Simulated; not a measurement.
Born–Oppenheimer molecular dynamics of H5N2 (7 atoms, charge 0, multiplicity 2). It starts at the highest image of a converged band. Of that band: The profile has 3 maxima (images 2, 5, 8) with wells between them (images 4, 6): this band takes more than one step, which may be the mechanism or a detour left from its start path. A vibrational analysis at the climbing image gives one clearly imaginary mode, 1228i cm⁻¹: a first-order saddle point.

Method: UKS BLYP-D4/def2-SVP.

```
ensemble                      : NVE (velocity Verlet)
time step                     : 0.5 fs
steps asked                   : 200
starting velocities drawn for : 100 K
seed                          : 7644
```

First frame:

```xyz
7
Properties=species:S:1:pos:R:3
H 0.530 -0.290 0.029
N 0.437 0.027 -1.193
N 0.117 -0.330 1.222
H 0.266 1.051 -1.223
H -0.459 -0.375 -1.531
H -0.838 -0.737 1.193
H -0.052 0.654 1.504
```

What does the run give?

The run went to its last step.

```yaml
steps_done: 200
time_covered: 100 fs
mean_temperature_over_the_second_half: 103 K
spread_of_the_potential_energy_over_the_second_half: 2.2 meV per atom
mean_potential_energy_of_the_second_half_above_the_start: -0.3 meV per atom
```

The conserved energy stayed within 0.1 meV per atom of its start (net change 0.035 meV per atom), so the integration is sound. A run of 0.1 ps of so small a system gives no equilibrium averages.

What happens to the structure?

The step under study would form H1–N3 and break H1–N2. These pairs go: H1–N3 1.26 → 1.03 Å, H1–N2 1.27 → 2.16 Å. In the last frame they stand as after the step (other bonds may differ from the relaxed reactants and products). It ends as H2N + H3N. Pairs count as bonded within 1.25 times the sum of covalent radii (0.12 Å more for H–H). Another seed would give other details.

How do temperature and energy run in time?


```json
{"time (fs)": "0.0", "T (K)": "100", "potential energy less start (eV)": "0.000", "conserved less start (meV/atom)": "0.00"}
{"time (fs)": "8.0", "T (K)": "64", "potential energy less start (eV)": "0.024", "conserved less start (meV/atom)": "0.06"}
{"time (fs)": "16.0", "T (K)": "154", "potential energy less start (eV)": "-0.035", "conserved less start (meV/atom)": "0.05"}
{"time (fs)": "24.0", "T (K)": "257", "potential energy less start (eV)": "-0.102", "conserved less start (meV/atom)": "-0.06"}
{"time (fs)": "32.0", "T (K)": "193", "potential energy less start (eV)": "-0.059", "conserved less start (meV/atom)": "0.09"}
{"time (fs)": "40.0", "T (K)": "206", "potential energy less start (eV)": "-0.069", "conserved less start (meV/atom)": "-0.04"}
{"time (fs)": "48.0", "T (K)": "134", "potential energy less start (eV)": "-0.022", "conserved less start (meV/atom)": "0.05"}
{"time (fs)": "56.0", "T (K)": "93", "potential energy less start (eV)": "0.005", "conserved less start (meV/atom)": "0.05"}
{"time (fs)": "64.0", "T (K)": "129", "potential energy less start (eV)": "-0.019", "conserved less start (meV/atom)": "-0.03"}
{"time (fs)": "72.0", "T (K)": "65", "potential energy less start (eV)": "0.023", "conserved less start (meV/atom)": "0.05"}
{"time (fs)": "80.0", "T (K)": "101", "potential energy less start (eV)": "-0.001", "conserved less start (meV/atom)": "0.01"}
{"time (fs)": "88.0", "T (K)": "85", "potential energy less start (eV)": "0.010", "conserved less start (meV/atom)": "0.01"}
{"time (fs)": "96.0", "T (K)": "141", "potential energy less start (eV)": "-0.026", "conserved less start (meV/atom)": "-0.01"}
```

Run time: 5.1 min on 1 CPU thread of a shared host.
